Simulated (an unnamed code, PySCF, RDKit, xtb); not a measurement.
# BSiH3: a search for the lowest isomer, part 2 of 3

Given the formula BSiH3 and nothing else, which arrangement of the atoms is the most stable in the gas at 200 K, and what are its properties?

xtb, the unnamed code and PySCF; isolated molecules. Earlier steps stand in the parts before.

### Step 5. Relaxing the best candidates

5 candidates are relaxed at BLYP-D3(BJ)/def2-SVP (chosen among the lowest in one piece, with other spins of them). The first, c549a:

File geometry.xyz:

```xyz
5
BH3Si
B     -0.475791     0.304012     0.579847
Si     0.430035    -1.337985     0.474609
H     -0.714090     0.799727     1.619348
H     -0.820012     0.863592    -0.399311
H      0.875374    -2.211608    -0.629239
```

File input.py:

```python
# B[SiH]
from pyscf import gto, dft
from pyscf.geomopt.geometric_solver import kernel as optimise

system = gto.Mole()
system.atom = 'geometry.xyz'
system.basis = 'def2-svp'
system.spin = 2
system.verbose = 3
system.max_memory = 1860
system.build()

mf = dft.UKS(system, xc='blyp')
mf = mf.density_fit(auxbasis='def2-universal-jkfit')
mf.grids.level = 4
mf.max_cycle = 100
mf.disp = 'd3bj'
mf.conv_tol = 1e-10
converged, mol_eq = optimise(mf, maxsteps=100, convergence_set='GAU_TIGHT')
print('converged:', converged)
print(mol_eq.tostring())

mf.reset(mol_eq)
system = mol_eq
mf.kernel()
if not mf.converged:
    mf = mf.newton().run(mf.mo_coeff, mf.mo_occ)
e_tot = mf.e_tot
print('E(%s) = %.9f' % ('BLYP', e_tot))
```

On the command line:

```
$ OMP_NUM_THREADS=1 python input.py
```

What it wrote:

```text
#|     Arguments passed to driver run_optimizer():      |#
convergence_set           GAU_TIGHT
maxiter                   100
----------------------------------------------------------
Custom engine selected.
Bonds will be generated from interatomic distances less than 1.20 times sum of covalent radii
15 internal coordinates being used (instead of 15 Cartesians)
Internal coordinate system (atoms numbered from 1):
Distance 1-2
Distance 1-3
Distance 1-4
Distance 2-5
Angle 2-1-4
Angle 3-1-4
Angle 1-2-5
Out-of-Plane 1-2-3-4
Dihedral 3-1-2-5
Dihedral 4-1-2-5
Translation-X 1-5
Translation-Y 1-5
Translation-Z 1-5
Rotation-A 1-5
Rotation-B 1-5
Rotation-C 1-5
> ===== Optimization Info: ====
> Job type: Energy minimization
> Maximum number of optimization cycles: 100
> Initial / maximum trust radius (Angstrom): 0.100 / 0.300
> Convergence Criteria:
> Will converge when all 5 criteria are reached:
>  |Delta-E| < 1.00e-06
>  RMS-Grad  < 1.00e-05
>  Max-Grad  < 1.50e-05
>  RMS-Disp  < 4.00e-05
>  Max-Disp  < 6.00e-05
> === End Optimization Info ===

Geometry optimization cycle 1
Cartesian coordinates (Angstrom)
 Atom        New coordinates             dX        dY        dZ
   B  -0.475791   0.304012   0.579847    0.000000  0.000000  0.000000
  Si   0.430035  -1.337985   0.474609    0.000000  0.000000  0.000000
   H  -0.714090   0.799727   1.619348    0.000000  0.000000  0.000000
   H  -0.820012   0.863592  -0.399311    0.000000  0.000000  0.000000
   H   0.875374  -2.211608  -0.629239    0.000000  0.000000  0.000000

WARN: Mole.unit (angstrom) is changed to Bohr

WARN: HOMO -0.173950864769604 >= LUMO -0.208120434827609

converged SCF energy = -315.888622857363  <S^2> = 2.0019132  2S+1 = 3.0012752
--------------- DFUKS_Scanner gradients ---------------
         x                y                z
0 B     0.0054771024    -0.0095576965     0.0051308046
1 Si    -0.0109807219     0.0186794593    -0.0181206189
2 H     0.0020911079    -0.0047726838    -0.0157827773
3 H     0.0046531905    -0.0074374507     0.0153055226
4 H    -0.0012403867     0.0030895023     0.0134666038
----------------------------------------------
cycle 1: E = -315.888622857  dE = -315.889  norm(grad) = 0.0415384
Step    0 : Gradient = 1.858e-02/2.825e-02 (rms/max) Energy = -315.8886228574
Hessian Eigenvalues: 2.30000e-02 3.11451e-02 5.00000e-02 ... 2.08098e-01 2.62529e-01 2.64998e-01

Geometry optimization cycle 2
Cartesian coordinates (Angstrom)
 Atom        New coordinates             dX        dY        dZ
   B  -0.483071   0.316553   0.571672   -0.007280  0.012541 -0.008175
  Si   0.456306  -1.381560   0.536066    0.026271 -0.043575  0.061457
   H  -0.716021   0.805321   1.652392   -0.001931  0.005594  0.033044
   H  -0.829837   0.878275  -0.447887   -0.009825  0.014683 -0.048576
   H   0.868124  -2.200911  -0.666965   -0.007250  0.010697 -0.037726
converged SCF energy = -315.89337169718  <S^2> = 2.0018008  2S+1 = 3.0012003
--------------- DFUKS_Scanner gradients ---------------
         x                y                z
0 B     0.0026190862    -0.0047190150     0.0002117293
1 Si    -0.0028113734     0.0048770366    -0.0031703462
2 H     0.0002963907    -0.0005806435    -0.0007393680
3 H    -0.0007191452     0.0013657216     0.0010588527
4 H     0.0006155368    -0.0009440896     0.0026381051
----------------------------------------------
cycle 2: E = -315.893371697  dE = -0.00474884  norm(grad) = 0.00914434
Step    1 : Displace = 4.905e-02/7.979e-02 (rms/max) Trust = 1.000e-01 (=) Grad = 4.089e-03/6.461e-03 (rms/max) E (change) = -315.8933716972 (-4.749e-03) Quality = 1.144
Hessian Eigenvalues: 2.30000e-02 3.11451e-02 5.00000e-02 ... 2.04365e-01 2.63909e-01 2.77757e-01

Geometry optimization cycle 3
Cartesian coordinates (Angstrom)
 Atom        New coordinates             dX        dY        dZ
   B  -0.478976   0.310335   0.589418    0.004095 -0.006218  0.017746
  Si   0.469082  -1.403119   0.560348    0.012777 -0.021559  0.024282
   H  -0.734511   0.838626   1.651058   -0.018490  0.033305 -0.001333
   H  -0.807697   0.837755  -0.456823    0.022139 -0.040520 -0.008936
   H   0.847571  -2.165860  -0.698656   -0.020553  0.035051 -0.031692
converged SCF energy = -315.893893571668  <S^2> = 2.0017819  2S+1 = 3.0011877
--------------- DFUKS_Scanner gradients ---------------
         x                y                z
0 B     0.0013436742    -0.0025142036    -0.0014247315
1 Si    -0.0004255290     0.0007629003    -0.0000830781
2 H    -0.0005047336     0.0009631532     0.0008375915
3 H    -0.0009733608     0.0017870141     0.0004964703
4 H     0.0005605044    -0.0010001644     0.0001729727
----------------------------------------------
cycle 3: E = -315.893893572  dE = -0.000521874  norm(grad) = 0.00430607
Step    2 : Displace = 3.977e-02/5.184e-02 (rms/max) Trust = 1.414e-01 (+) Grad = 1.926e-03/3.187e-03 (rms/max) E (change) = -315.8938935717 (-5.219e-04) Quality = 1.342
Hessian Eigenvalues: 2.30000e-02 3.11451e-02 4.99999e-02 ... 2.20965e-01 2.65839e-01 2.86954e-01

Geometry optimization cycle 4
Cartesian coordinates (Angstrom)
 Atom        New coordinates             dX        dY        dZ
   B  -0.475592   0.305150   0.604011    0.003384 -0.005185  0.014593
  Si   0.475112  -1.412928   0.577812    0.006029 -0.009809  0.017464
   H  -0.744811   0.857101   1.648331   -0.010300  0.018475 -0.002727
   H  -0.784507   0.795337  -0.466240    0.023190 -0.042417 -0.009418
   H   0.825215  -2.126808  -0.718491   -0.022356  0.039051 -0.019835
converged SCF energy = -315.894071619537  <S^2> = 2.0017758  2S+1 = 3.0011836
--------------- DFUKS_Scanner gradients ---------------
         x                y                z
0 B     0.0004788762    -0.0009581314    -0.0014572658
1 Si     0.0005139249    -0.0008576473     0.0011014042
2 H    -0.0004059335     0.0007712786     0.0006042734
3 H    -0.0006719531     0.0012282530     0.0002432902
4 H     0.0000857825    -0.0001852015    -0.0004923364
----------------------------------------------
cycle 4: E = -315.89407162  dE = -0.000178048  norm(grad) = 0.00298528
Step    3 : Displace = 3.460e-02/4.933e-02 (rms/max) Trust = 2.000e-01 (+) Grad = 1.335e-03/1.809e-03 (rms/max) E (change) = -315.8940716195 (-1.780e-04) Quality = 1.255
Hessian Eigenvalues: 2.30000e-02 3.11451e-02 4.99973e-02 ... 2.19189e-01 2.65747e-01 2.76498e-01

Geometry optimization cycle 5
Cartesian coordinates (Angstrom)
 Atom        New coordinates             dX        dY        dZ
   B  -0.474580   0.303915   0.612830    0.001013 -0.001235  0.008818
  Si   0.475363  -1.413223   0.580723    0.000252 -0.000296  0.002912
   H  -0.749572   0.865703   1.647933   -0.004761  0.008602 -0.000398
   H  -0.771693   0.771996  -0.469926    0.012815 -0.023342 -0.003685
   H   0.815837  -2.110413  -0.726075   -0.009378  0.016396 -0.007584
converged SCF energy = -315.894116776544  <S^2> = 2.0017818  2S+1 = 3.0011876
--------------- DFUKS_Scanner gradients ---------------
         x                y                z
0 B     0.0001349823    -0.0002806174    -0.0005966777
1 Si     0.0003781469    -0.0006468730     0.0005654065
2 H    -0.0002192759     0.0004011613     0.0000928848
3 H    -0.0002582520     0.0004788639     0.0002162360
4 H    -0.0000349613     0.0000461865    -0.0002786259
----------------------------------------------
cycle 5: E = -315.894116777  dE = -4.5157e-05  norm(grad) = 0.00140553
Step    4 : Displace = 1.626e-02/2.684e-02 (rms/max) Trust = 2.828e-01 (+) Grad = 6.286e-04/9.387e-04 (rms/max) E (change) = -315.8941167765 (-4.516e-05) Quality = 1.283
Hessian Eigenvalues: 2.30000e-02 3.11451e-02 4.76217e-02 ... 2.04610e-01 2.64204e-01 2.73539e-01

Geometry optimization cycle 6
Cartesian coordinates (Angstrom)
 Atom        New coordinates             dX        dY        dZ
   B  -0.474955   0.304736   0.614981   -0.000375  0.000821  0.002152
  Si   0.473914  -1.410679   0.579925   -0.001450  0.002544 -0.000798
   H  -0.749563   0.865814   1.649362    0.000009  0.000111  0.001429
   H  -0.767914   0.765070  -0.472037    0.003779 -0.006926 -0.002112
   H   0.813818  -2.106851  -0.726678   -0.002018  0.003561 -0.000603
converged SCF energy = -315.894125688191  <S^2> = 2.001786  2S+1 = 3.0011904
--------------- DFUKS_Scanner gradients ---------------
         x                y                z
0 B     0.0000403763    -0.0000782269    -0.0000745831
1 Si     0.0000558847    -0.0000937363     0.0001037435
2 H    -0.0000252275     0.0000413331    -0.0000655041
3 H    -0.0000311545     0.0000598991     0.0000652743
4 H    -0.0000392470     0.0000695461    -0.0000297707
----------------------------------------------
cycle 6: E = -315.894125688  dE = -8.91165e-06  norm(grad) = 0.000242287
Step    5 : Displace = 4.484e-03/8.186e-03 (rms/max) Trust = 3.000e-01 (+) Grad = 1.084e-04/1.506e-04 (rms/max) E (change) = -315.8941256882 (-8.912e-06) Quality = 1.126
Hessian Eigenvalues: 2.30000e-02 3.11451e-02 4.99600e-02 ... 2.09393e-01 2.64832e-01 2.75674e-01

Geometry optimization cycle 7
Cartesian coordinates (Angstrom)
 Atom        New coordinates             dX        dY        dZ
   B  -0.475268   0.305308   0.614838   -0.000313  0.000572 -0.000143
  Si   0.473447  -1.409909   0.579099   -0.000466  0.000771 -0.000826
   H  -0.749196   0.865214   1.650042    0.000367 -0.000600  0.000679
   H  -0.768200   0.765590  -0.472228   -0.000286  0.000520 -0.000191
   H   0.814477  -2.108038  -0.726144    0.000659 -0.001187  0.000533
converged SCF energy = -315.894126126078  <S^2> = 2.0017872  2S+1 = 3.0011912
--------------- DFUKS_Scanner gradients ---------------
         x                y                z
0 B     0.0000271692    -0.0000486732     0.0000057592
1 Si    -0.0000124435     0.0000229162     0.0000004993
2 H    -0.0000042598     0.0000057344    -0.0000262999
3 H    -0.0000020907     0.0000039755     0.0000146784
4 H    -0.0000077399     0.0000148799     0.0000045088
----------------------------------------------
cycle 7: E = -315.894126126  dE = -4.37887e-07  norm(grad) = 7.14189e-05
Step    6 : Displace = 1.040e-03/1.481e-03 (rms/max) Trust = 3.000e-01 (=) Grad = 3.194e-05/5.604e-05 (rms/max) E (change) = -315.8941261261 (-4.379e-07) Quality = 1.141
Hessian Eigenvalues: 2.30000e-02 3.11452e-02 4.99591e-02 ... 2.09989e-01 2.64712e-01 2.72560e-01

Geometry optimization cycle 8
Cartesian coordinates (Angstrom)
 Atom        New coordinates             dX        dY        dZ
   B  -0.475381   0.305511   0.614691   -0.000113  0.000203 -0.000147
  Si   0.473369  -1.409794   0.578959   -0.000078  0.000114 -0.000140
   H  -0.749041   0.864969   1.650250    0.000155 -0.000244  0.000209
   H  -0.768418   0.765997  -0.472276   -0.000217  0.000407 -0.000048
   H   0.814691  -2.108445  -0.725964    0.000214 -0.000406  0.000180
converged SCF energy = -315.894126151452  <S^2> = 2.0017874  2S+1 = 3.0011913
--------------- DFUKS_Scanner gradients ---------------
         x                y                z
0 B     0.0000119284    -0.0000216151     0.0000035007
1 Si    -0.0000086113     0.0000158767    -0.0000025773
2 H    -0.0000004304     0.0000004302    -0.0000026942
3 H    -0.0000013949     0.0000017756    -0.0000022457
4 H    -0.0000008561     0.0000023639     0.0000031617
----------------------------------------------
cycle 8: E = -315.894126151  dE = -2.53742e-08  norm(grad) = 3.14438e-05
Step    7 : Displace = 3.733e-04/5.165e-04 (rms/max) Trust = 3.000e-01 (=) Grad = 1.406e-05/2.493e-05 (rms/max) E (change) = -315.8941261515 (-2.537e-08) Quality = 1.151
Hessian Eigenvalues: 2.30000e-02 3.11454e-02 4.95724e-02 ... 1.90411e-01 2.64150e-01 2.76616e-01

Geometry optimization cycle 9
Cartesian coordinates (Angstrom)
 Atom        New coordinates             dX        dY        dZ
   B  -0.475408   0.305572   0.614692   -0.000027  0.000061  0.000001
  Si   0.473360  -1.409799   0.578951   -0.000008 -0.000005 -0.000008
   H  -0.749030   0.864975   1.650297    0.000011  0.000005  0.000047
   H  -0.768446   0.766066  -0.472264   -0.000028  0.000069  0.000012
   H   0.814702  -2.108498  -0.725959    0.000011 -0.000054  0.000005
converged SCF energy = -315.89412615327  <S^2> = 2.0017874  2S+1 = 3.0011914
--------------- DFUKS_Scanner gradients ---------------
         x                y                z
0 B     0.0000017359    -0.0000032446     0.0000008903
1 Si    -0.0000019653     0.0000039854    -0.0000002891
2 H     0.0000000143    -0.0000002920    -0.0000006324
3 H    -0.0000000848    -0.0000005232    -0.0000003643
4 H     0.0000009350    -0.0000010945    -0.0000004599
----------------------------------------------
cycle 9: E = -315.894126153  dE = -1.81745e-09  norm(grad) = 6.11107e-06
Step    8 : Displace = 5.031e-05/7.530e-05 (rms/max) Trust = 3.000e-01 (=) Grad = 2.733e-06/4.453e-06 (rms/max) E (change) = -315.8941261533 (-1.817e-09) Quality = 1.106
Hessian Eigenvalues: 2.30000e-02 3.11459e-02 4.57377e-02 ... 1.85265e-01 2.64165e-01 2.76794e-01

Geometry optimization cycle 10
Cartesian coordinates (Angstrom)
 Atom        New coordinates             dX        dY        dZ
   B  -0.475413   0.305592   0.614705   -0.000005  0.000020  0.000013
  Si   0.473351  -1.409800   0.578963   -0.000010 -0.000001  0.000012
   H  -0.749026   0.864991   1.650316    0.000004  0.000017  0.000019
   H  -0.768448   0.766087  -0.472251   -0.000001  0.000021  0.000013
   H   0.814673  -2.108479  -0.725960   -0.000029  0.000019 -0.000001
converged SCF energy = -315.894126153339  <S^2> = 2.0017874  2S+1 = 3.0011914
--------------- DFUKS_Scanner gradients ---------------
         x                y                z
0 B     0.0000000227    -0.0000003068    -0.0000002182
1 Si     0.0000001926     0.0000001875     0.0000002896
2 H     0.0000000632    -0.0000003204    -0.0000000773
3 H    -0.0000001801    -0.0000003438    -0.0000005037
4 H     0.0000005364    -0.0000003856    -0.0000003459
----------------------------------------------
cycle 10: E = -315.894126153  dE = -6.90648e-11  norm(grad) = 1.17104e-06
Step    9 : Displace = 7.958e-06/1.378e-05 (rms/max) Trust = 3.000e-01 (=) Grad = 5.237e-07/7.457e-07 (rms/max) E (change) = -315.8941261533 (-6.906e-11) Quality = 0.567
Hessian Eigenvalues: 2.30000e-02 3.11459e-02 4.57377e-02 ... 1.85265e-01 2.64165e-01 2.76794e-01
Converged! =D

converged: True
B          -0.47541340        0.30559200        0.61470498
Si          0.47335064       -1.40979987        0.57896316
H          -0.74902617        0.86499150        1.65031586
H          -0.76844768        0.76608724       -0.47225121
H           0.81467265       -2.10847916       -0.72596046

WARN: HOMO -0.185122073364961 >= LUMO -0.197782919919157

converged SCF energy = -315.894126153343  <S^2> = 2.0017874  2S+1 = 3.0011914
E(BLYP) = -315.894126153
```

Energy change by step (eV): 0.0000, -0.1292, -0.1434, -0.1483, -0.1495, -0.1497, -0.1498, -0.1498, -0.1498, -0.1498.

After the run. Bond lengths: B1–Si2 1.961 Å, B1–H3 1.208 Å, B1–H4 1.216 Å, Si2–H5 1.519 Å. Angles: B1–Si2–H5 121.8°, Si2–B1–H3 122.0°, Si2–B1–H4 115.6°, H3–B1–H4 122.4°.

### Step 6. After refinement

```
label     spin  r2SCAN-D4/def2-SVP (kcal/mol)  BLYP-D3(BJ)/def2-SVP, relaxed (kcal/mol)                                note
 c763  singlet                            2.8                                       0.0  rearranged to [H]1[BH]2[H][Si]12 ‡
 c883  singlet                            9.0                                       0.0                same minimum as c763
c549a  triplet                            0.0                                      23.7
 c048  singlet                            6.0                                      24.2
c048t  triplet                           14.2                                      38.2
```

‡ marks the bonded skeleton alone, with all bonds drawn single: no Lewis structure was assigned that passes a check against the bond lengths.

c763: Bond lengths: B1–Si2 1.847 Å, B1–H3 1.329 Å, B1–H4 1.201 Å, B1–H5 1.329 Å. Angles: Si2–B1–H3 65.0°, Si2–B1–H4 175.8°, Si2–B1–H5 65.0°, H3–B1–H4 117.4°, H3–B1–H5 92.3°, H4–B1–H5 117.4°.

c883: Bond lengths: B1–Si2 1.847 Å, B1–H3 1.201 Å, B1–H4 1.329 Å, B1–H5 1.329 Å. Angles: Si2–B1–H3 175.8°, Si2–B1–H4 65.0°, Si2–B1–H5 65.0°, H3–B1–H4 117.4°, H3–B1–H5 117.4°, H4–B1–H5 92.3°.

c549a: Bond lengths: B1–Si2 1.961 Å, B1–H3 1.208 Å, B1–H4 1.216 Å, Si2–H5 1.519 Å. Angles: B1–Si2–H5 121.8°, Si2–B1–H3 122.0°, Si2–B1–H4 115.6°, H3–B1–H4 122.4°.

c048: Bond lengths: B1–Si2 1.866 Å, Si2–H3 1.501 Å, Si2–H4 1.501 Å, B1–H5 1.201 Å. Angles: B1–Si2–H3 114.3°, B1–Si2–H4 114.3°, Si2–B1–H5 161.0°, H3–Si2–H4 113.0°.

### Step 7. Harmonic analysis of the finalists

The lowest few in one piece go on as finalists (c048t drops out). Harmonic vibrations at BLYP-D3(BJ)/def2-SVP test each finalist and give the zero-point energy and the thermal terms. The first, c763:

File input.yaml:

```yaml
crystal:
  periodic: [false, false, false]
  atoms:
    - {symbol: B, position_ang: [-0.020059, -0.452841, 0.077313]}
    - {symbol: Si, position_ang: [-0.404825, 0.516859, 1.601960]}
    - {symbol: H, position_ang: [0.663630, -0.813705, 1.158893]}
    - {symbol: H, position_ang: [0.144499, -1.098490, -0.922437]}
    - {symbol: H, position_ang: [0.486197, 0.776198, 0.102956]}
basis:
  gaussian:
    orbitals: def2-SVP
hamiltonian:
  xc: {name: BLYP}
  dispersion: d3bj
scf:
  lower_state_search: off
phonons: {}
```

On the command line:

```
$ dft run input.yaml --threads 1 --pin off --max-ram 2610MiB --events-out events.jsonl --progress --plain --runs-dir runs
```

What it wrote, shortened:

```text
Warning: RAYON_NUM_THREADS=1 ignored (pool sized by the plan → 1); use --threads N
Functional definition: BLYP
  name "BLYP"
[...]
524 factors; their error is unknown
[...]
mean field -8596.77771809 eV, -315.9257540345 hartree, gradient 3.6e-6 eV, S^2 0.000000; 0 other end points of the search recorded, 0 dependent functions left out
[...]
reference -8596.77798566 eV, -315.9257638675 hartree; 11, 11 occupied and 36, 36 virtual orbitals, 524 factors
[...]
Atom 3 at     0.144499    -1.098490    -0.922437 Å, force    -0.000049     0.000296     0.000380 eV/Å
Atom 4 at     0.486197     0.776198     0.102956 Å, force    -0.000689    -0.002203     0.000583 eV/Å
Dipole moment:     0.001164     0.046813     0.070284 e Å
Vibrations: 597.75 628.87 813.79 1021.39 1129.89 1178.33 1896.50 1904.91 2646.60 cm⁻¹, zero-point energy 0.732624 eV
Checks for a lower state left out: stability, starts, cluster_reference, orbital_swaps, neighbouring_geometries, increment
```

It took 27 s on 1 thread of Intel Xeon at 2.50GHz (Skylake/Cascade Lake), shared host.

### Step 8. Thermal terms of the finalists

At 200 K and 1 atm, ideal gas, rigid rotor and harmonic oscillator:

```
label                SMILES     spin  point group  lowest mode (cm⁻¹)  zero-point (kcal/mol)  G − E (kcal/mol)
 c763  [H]1[BH]2[H][Si]12 ‡  singlet           Cs                 598                   16.9               7.7
c549a                B[SiH]  triplet           Cs                 416                   16.1               6.4
 c048              B=[SiH2]  singlet           Cs                 288                   15.2               5.9
```

‡ marks the bonded skeleton alone, with all bonds drawn single: no Lewis structure was assigned that passes a check against the bond lengths.

### Step 9. The final energy

Single points at CCSD(T)/def2-TZVPP on the refined geometries decide the order.

c763, CCSD(T)/def2-TZVPP:

File input.yaml:

```yaml
crystal:
  periodic: [false, false, false]
  atoms:
    - symbol: B
      position_ang: [-0.020059, -0.452841, 0.077313]
    - symbol: Si
      position_ang: [-0.404825, 0.516859, 1.601960]
    - symbol: H
      position_ang: [0.663630, -0.813705, 1.158893]
    - symbol: H
      position_ang: [0.144499, -1.098490, -0.922437]
    - symbol: H
      position_ang: [0.486197, 0.776198, 0.102956]
basis:
  gaussian: {orbitals: def2-TZVPP}
correlation: {method: ccsd_t, frozen_orbitals: {H: 0, B: 1, Si: 5}}
```

On the command line:

```
$ dft run input.yaml --threads 1 --pin off --max-ram 2610MiB --events-out events.jsonl --progress --plain --runs-dir runs
```

What it wrote, shortened:

```text
Warning: RAYON_NUM_THREADS=1 ignored (pool sized by the plan → 1); use --threads N
Functional definition: HF
  name "HF"
[...]
662 factors; integrals over basis functions are off by at most 8.1e-4 eV
[...]
mean field -8579.26819749 eV, -315.2822910210 hartree, gradient 9.7e-7 eV, S^2 0.000000; 0 other end points of the search recorded, 0 dependent functions left out
6 core orbitals not correlated: weight in the atoms' cores, before any rotation towards them, 1.000 or more for the frozen orbitals, at most 0.000 for the correlated occupied ones
reference -8579.26819749 eV, -315.2822910210 hartree; 5, 5 occupied and 104, 104 virtual orbitals, 662 factors
second order -6.27932221 eV of doubles, -0.00000000 eV of singles
cycle   1  -6.82610878 eV  change   -5.5e-1 eV  update   7.3e-2
[...]
cycle  10  -7.10796752 eV  change    1.3e-6 eV  update   7.5e-6
perturbative correction -0.34441446 eV, -0.0126569978 hartree
Total energy: -8586.72057947 eV, -315.5561610074 hartree
```

It took 7.5 s on 1 thread of Intel Xeon at 2.50GHz (Skylake/Cascade Lake), shared host.

(Continued in part 3 of 3.)
